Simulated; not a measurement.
Calculated with an electronic-structure code (gas phase, PBE0-D4/def2-TZVP geometries, no zero-point term in ΔE). CBS: MP2 limit from def2 TZ/QZ plus the TZ coupled-cluster correction, frozen cores. This one scheme is used for every species. Functionals use def2-TZVPP. B3LYP here is the variant with VWN-RPA as its local correlation; programs differ in this. Each species was taken in one conformer, which may not be the lowest.

Consider the substitution at a C–C bond: `C=CC(C)=S` + CH₃NH₂ → `CNC(C)=S` + `C=C`.

`C=CC(C)=S`:

Cartesian coordinates in Å:
```
C -0.781 -0.238 -1.869
C -0.627 0.039 -0.577
C 0.619 -0.135 0.177
C 0.522 0.252 1.618
S 2.002 -0.699 -0.468
H 0.050 -0.625 -2.450
H -1.731 -0.086 -2.367
H -1.471 0.426 -0.010
H 0.203 1.297 1.702
H -0.253 -0.347 2.110
H 1.469 0.116 2.134
```

CH₃NH₂:

Cartesian coordinates in Å:
```
C 0.026 0.545 0.157
N -0.347 -0.828 -0.136
H 1.058 0.820 -0.104
H -0.110 0.737 1.224
H -0.644 1.224 -0.376
H 0.256 -1.474 0.357
H -0.239 -1.024 -1.123
```

`CNC(C)=S`:

Z-matrix (Å, degrees):
```
C
N 1 1.442
H 1 1.093 2 111.7
H 1 1.089 2 108.5 3 118.9
H 1 1.094 2 112.1 3 -121.8
C 2 1.339 1 126.5 3 56.9
H 2 1.008 1 118.7 3 -125.4
S 6 1.649 2 121.5 1 178.5
C 6 1.497 2 115.9 1 -1.6
H 9 1.085 6 109.7 2 178.4
H 9 1.095 6 110.6 2 -61.2
H 9 1.095 6 110.9 2 57.6
```

`C=C`:

Cartesian coordinates in Å:
```
C -0.525 0.372 -0.151
C 0.526 -0.372 0.151
H -0.754 0.647 -1.175
H -1.202 0.738 0.614
H 0.754 -0.648 1.175
H 1.202 -0.738 -0.614
```

| level | ΔE (kJ/mol) |
| --- | --- |
| PBE | -45.3 |
| r2SCAN | -47.6 |
| B3LYP | -44.5 |
| SCS-MP2/def2-TZVPP | -35.9 |
| CCSD/def2-TZVPP | -37.9 |
| HF/def2-QZVPP | -47.3 |
| MP2/def2-QZVPP | -36.7 |
| MP2/CBS(def2) | -36.9 |

Problem. What does CCSD(T)/CBS give? (Estimate.)

Solution. The calculation gave: -36.6 kJ/mol. The listed levels differ from it by -8.7, -11.0, -7.9, 0.7, -1.3, -10.7, -0.1, -0.3 kJ/mol.

Largest T1 diagnostic among the species: 0.017.

In def2-TZVPP, CCSD(T) changes the Hartree–Fock value by +11.0 kJ/mol (the triples alone add +1.8 kJ/mol) and MP2 changes it by +10.7 kJ/mol.

CCSD(T)/CBS has its own doubt, a few kJ/mol and more with outer-core shells, so smaller differences from it don't rank the levels.

Wall-clock times of runs on species here (6 to 12 atoms): PBE0-D4/def2-TZVPP single point (4 runs), 0.5 to 3.3 s each on 2 to 4 threads; CCSD(T)/def2-QZVPP single point, 7 s on one NVIDIA H100 GPU, with 2 threads; PBE0-D4/def2-TZVP relaxation (4 runs), 2.9 to 23 s each on 2 to 4 threads; PBE0-D4/def2-TZVP vibrational analysis (2 runs), 12 to 25 s each on 2 threads; MP2/def2-QZVPP single point (3 runs), 4.9 to 35 s each on 2 to 4 threads; CCSD(T)/def2-TZVPP single point (4 runs), 2.7 s to 3.3 min each on 2 to 4 threads. They ran on AMD EPYC 7R13 or Arm Neoverse V1 (where recorded). Some hosts and some GPUs were shared with other jobs. The program was a development build.
